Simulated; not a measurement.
Nudged elastic band run: CH₆BCl

Input:

```yaml
crystal:
  periodic: [false, false, false]
  atoms:
    - { symbol: B, position_ang: [0.021768, 0.138077, 0.292757] }
    - { symbol: C, position_ang: [0.060985, 0.37603, 1.839436] }
    - { symbol: H, position_ang: [-0.87478, 0.146447, 2.373488] }
    - { symbol: H, position_ang: [0.916898, -0.082159, 2.359417] }
    - { symbol: H, position_ang: [0.20177, 1.47515, 1.933821] }
    - { symbol: H, position_ang: [1.047647, 0.017745, -0.334695] }
    - { symbol: H, position_ang: [-1.013093, 0.253678, -0.320912] }
    - { symbol: Cl, position_ang: [-0.291939, -2.777739, 0.371851] }
    - { symbol: H, position_ang: [-0.503256, -2.73403, 1.644436] }
basis:
  gaussian: { orbitals: def2-SVP }
hamiltonian:
  xc: b3lyp
neb:
  order_check: false
  images: 4
  f_tol: 0.03
  max_iterations: 60
  climbing: false
  final_atoms:
    - { symbol: B, position_ang: [-0.08284681, -0.66447429, -0.93647482] }
    - { symbol: C, position_ang: [-0.00760188, 0.01496175, 2.76806918] }
    - { symbol: H, position_ang: [-0.92073829, 0.26569444, 3.32631586] }
    - { symbol: H, position_ang: [0.85062725, -0.00283569, 3.45471004] }
    - { symbol: H, position_ang: [0.16418831, 0.77412651, 1.99097648] }
    - { symbol: H, position_ang: [1.02903881, -0.21986547, -1.02035387] }
    - { symbol: H, position_ang: [-1.07389973, 0.01072401, -0.98962936] }
    - { symbol: Cl, position_ang: [-0.26927891, -2.3912606, -0.73625092] }
    - { symbol: H, position_ang: [-0.12348875, -0.97387165, 2.30223641] }
  initial_path:
    images:
      - { positions_ang: [[0.021768, 0.138077, 0.292757], [0.060985, 0.37603, 1.839436], [-0.87478, 0.146447, 2.373488], [0.916898, -0.082159, 2.359417], [0.20177, 1.47515, 1.933821], [1.047647, 0.017745, -0.334695], [-1.013093, 0.253678, -0.320912], [-0.291939, -2.777739, 0.371851], [-0.503256, -2.73403, 1.644436]] }
      - { positions_ang: [[0.01055461, 0.07093402, 0.17198953], [0.03669844, 0.23442151, 1.87971741], [-0.92322515, -0.02579128, 2.352991], [0.85976694, -0.31876509, 2.34631481], [0.2116031, 1.30643762, 2.07333789], [1.03747208, -0.00473508, -0.44385379], [-1.02334705, 0.13112265, -0.43266918], [-0.28169973, -2.4842192, 0.51373725], [-0.36182325, -2.09620616, 1.69803409]] }
      - { positions_ang: [[-0.00065878, 0.00379105, 0.05122205], [0.01241188, 0.09281301, 1.91999882], [-0.97167029, -0.19802955, 2.332494], [0.80263588, -0.55537118, 2.33321261], [0.22143621, 1.13772525, 2.21285478], [1.02729716, -0.02721516, -0.55301258], [-1.0336011, 0.00856729, -0.54442636], [-0.27146046, -2.19069939, 0.65562349], [-0.22039051, -1.45838232, 1.75163218]] }
      - { positions_ang: [[-0.02158174, -0.15671921, -0.19462431], [-0.00130549, 0.02059936, 2.10572545], [-0.98086195, -0.17418006, 2.52305958], [0.78938173, -0.53950652, 2.55227122], [0.21391987, 0.99752055, 2.22428588], [1.02357552, -0.07473725, -0.69014435], [-1.04576244, -0.04002351, -0.67816983], [-0.26692844, -2.11340371, 0.43400311], [-0.14443706, -1.10635065, 1.88319226]] }
      - { positions_ang: [[-0.05221428, -0.41059675, -0.56554957], [-0.00445369, 0.01778056, 2.43689731], [-0.95080012, 0.04575719, 2.92468772], [0.82000449, -0.2711711, 3.00349063], [0.18905409, 0.88582353, 2.10763118], [1.02630716, -0.14730136, -0.85524911], [-1.05983109, -0.01464975, -0.8338996], [-0.26810368, -2.25233216, -0.15112391], [-0.1339629, -1.04011115, 2.09271434]] }
      - { positions_ang: [[-0.08284681, -0.66447429, -0.93647482], [-0.00760188, 0.01496175, 2.76806918], [-0.92073829, 0.26569444, 3.32631586], [0.85062725, -0.00283569, 3.45471004], [0.16418831, 0.77412651, 1.99097648], [1.02903881, -0.21986547, -1.02035387], [-1.07389973, 0.01072401, -0.98962936], [-0.26927891, -2.3912606, -0.73625092], [-0.12348875, -0.97387165, 2.30223641]] }
```

Command:

```bash
$ dft run input.yaml --threads 1 --pin off --max-ram 2048MiB --backend cpu --events-out ev --progress --plain --runs-dir out
```

Output, in part (warnings, iteration lines, the closing report on the highest movable image, with atoms numbered from 0):

```
NEB end point (image 0): max|allowed force component| = 9.406e-3 eV/Å (the criterion of neb.relax_end_points is 1.000e-2)
NEB end point (image 5): max|allowed force component| = 2.303e-3 eV/Å (the criterion of neb.relax_end_points is 1.000e-2)
NEB iter   1: max|band force component| = 8.126e0 eV/Å  barrier→ = 3.4921 eV  barrier← = 4.5071 eV  Δτ_max = 0.1915 Å  (143 SCF iters)
NEB iter   2: max|band force component| = 2.493e0 eV/Å  barrier→ = 2.3502 eV  barrier← = 3.3653 eV  Δτ_max = 0.1960 Å  (108 SCF iters)
NEB iter   3: max|band force component| = 2.227e0 eV/Å  barrier→ = 1.1932 eV  barrier← = 2.2082 eV  Δτ_max = 0.2000 Å  (109 SCF iters)
NEB iter   4: max|band force component| = 2.024e0 eV/Å  barrier→ = 0.8976 eV  barrier← = 1.9126 eV  Δτ_max = 0.1023 Å  (108 SCF iters)
NEB iter   5: max|band force component| = 1.292e0 eV/Å  barrier→ = 0.8567 eV  barrier← = 1.8717 eV  Δτ_max = 0.1027 Å  (109 SCF iters)
NEB iter   6: max|band force component| = 1.046e0 eV/Å  barrier→ = 0.8602 eV  barrier← = 1.8752 eV  Δτ_max = 0.0997 Å  (108 SCF iters)
NEB iter   7: max|band force component| = 8.560e-1 eV/Å  barrier→ = 0.8251 eV  barrier← = 1.8401 eV  Δτ_max = 0.0996 Å  (111 SCF iters)
NEB iter   8: max|band force component| = 5.626e-1 eV/Å  barrier→ = 0.7430 eV  barrier← = 1.7581 eV  Δτ_max = 0.0998 Å  (105 SCF iters)
NEB iter   9: max|band force component| = 8.913e-1 eV/Å  barrier→ = 0.6857 eV  barrier← = 1.7007 eV  Δτ_max = 0.0502 Å  (109 SCF iters)
NEB iter  10: max|band force component| = 3.511e-1 eV/Å  barrier→ = 0.6641 eV  barrier← = 1.6791 eV  Δτ_max = 0.1000 Å  (108 SCF iters)
NEB iter  11: max|band force component| = 1.686e-1 eV/Å  barrier→ = 0.6937 eV  barrier← = 1.7087 eV  Δτ_max = 0.1101 Å  (112 SCF iters)
NEB iter  12: max|band force component| = 1.332e-1 eV/Å  barrier→ = 0.6755 eV  barrier← = 1.6906 eV  Δτ_max = 0.0959 Å  (111 SCF iters)
NEB iter  13: max|band force component| = 5.415e-1 eV/Å  barrier→ = 0.6464 eV  barrier← = 1.6614 eV  Δτ_max = 0.0481 Å  (110 SCF iters)
NEB iter  14: max|band force component| = 7.288e-2 eV/Å  barrier→ = 0.6691 eV  barrier← = 1.6841 eV  Δτ_max = 0.0881 Å  (102 SCF iters)
NEB iter  15: max|band force component| = 7.707e-2 eV/Å  barrier→ = 0.6893 eV  barrier← = 1.7043 eV  Δτ_max = 0.0125 Å  (107 SCF iters)
NEB iter  16: max|band force component| = 4.163e-2 eV/Å  barrier→ = 0.6876 eV  barrier← = 1.7026 eV  Δτ_max = 0.0346 Å  (84 SCF iters)
NEB iter  17: max|band force component| = 5.755e-2 eV/Å  barrier→ = 0.6870 eV  barrier← = 1.7021 eV  Δτ_max = 0.0129 Å  (98 SCF iters)
NEB iter  18: max|band force component| = 6.462e-2 eV/Å  barrier→ = 0.6857 eV  barrier← = 1.7007 eV  Δτ_max = 0.0065 Å  (92 SCF iters)
NEB iter  19: max|band force component| = 2.159e-2 eV/Å  barrier→ = 0.6855 eV  barrier← = 1.7005 eV  Δτ_max = 0.0000 Å  (188 SCF iters)
Total energy: -14328.05984986 eV, -526.5464875746 hartree
Atom 0 at    -0.030904    -0.316297     0.237148 Å, force    -0.031445    -0.298150    -0.152577 eV/Å
Atom 1 at    -0.014100     0.019476     1.948161 Å, force    -0.010577    -0.101375     0.102122 eV/Å
Atom 2 at    -0.956806    -0.079023     2.502096 Å, force    -0.005412    -0.006993     0.139155 eV/Å
Atom 3 at     0.843730    -0.321044     2.543139 Å, force     0.003318    -0.005152     0.145963 eV/Å
Atom 4 at     0.138056     1.097453     1.758113 Å, force    -0.013423    -0.145859    -0.139812 eV/Å
Atom 5 at     1.063283    -0.119882    -0.213661 Å, force    -0.001895    -0.065683     0.013138 eV/Å
Atom 6 at    -1.025041     0.154157    -0.242059 Å, force    -0.015986    -0.071466     0.018154 eV/Å
Atom 7 at    -0.303148    -2.415645     0.277961 Å, force     0.031915     0.195624    -0.174628 eV/Å
Atom 8 at    -0.149070    -1.205996     1.348701 Å, force     0.043505     0.499052     0.048484 eV/Å
Dipole moment:     0.037567     0.331811     0.479066 e Å
```

It converged. Neighbouring images differ by up to 1.3 eV, so the band resolves the path poorly. No image climbed, so the highest image needn't sit at the top of the path. The orbitals stay closed-shell, which can raise the energy where a bond breaks towards radicals; this wasn't checked here.

Final band (atoms are numbered from 1 in the order of the input):

```json
{"image": "0", "path coordinate (Å)": "0.00", "energy (kcal/mol)": "0.0", "B1–C2 (Å)": "1.57", "Cl8–H9 (Å)": "1.29", "B1–Cl8 (Å)": "2.93"}
{"image": "1", "path coordinate (Å)": "0.97", "energy (kcal/mol)": "2.3", "B1–C2 (Å)": "1.57", "Cl8–H9 (Å)": "1.30", "B1–Cl8 (Å)": "2.81"}
{"image": "2", "path coordinate (Å)": "1.94", "energy (kcal/mol)": "15.8", "B1–C2 (Å)": "1.74", "Cl8–H9 (Å)": "1.62", "B1–Cl8 (Å)": "2.12"}
{"image": "3", "path coordinate (Å)": "2.91", "energy (kcal/mol)": "-14.9", "B1–C2 (Å)": "2.48", "Cl8–H9 (Å)": "2.32", "B1–Cl8 (Å)": "1.79"}
{"image": "4", "path coordinate (Å)": "3.89", "energy (kcal/mol)": "-22.6", "B1–C2 (Å)": "3.15", "Cl8–H9 (Å)": "2.94", "B1–Cl8 (Å)": "1.75"}
{"image": "5", "path coordinate (Å)": "4.86", "energy (kcal/mol)": "-23.4", "B1–C2 (Å)": "3.77", "Cl8–H9 (Å)": "3.36", "B1–Cl8 (Å)": "1.75"}
```

Time of the run: 2.8 min on 1 thread of Arm Neoverse V2 (shared host), peak memory 0.16 GiB.
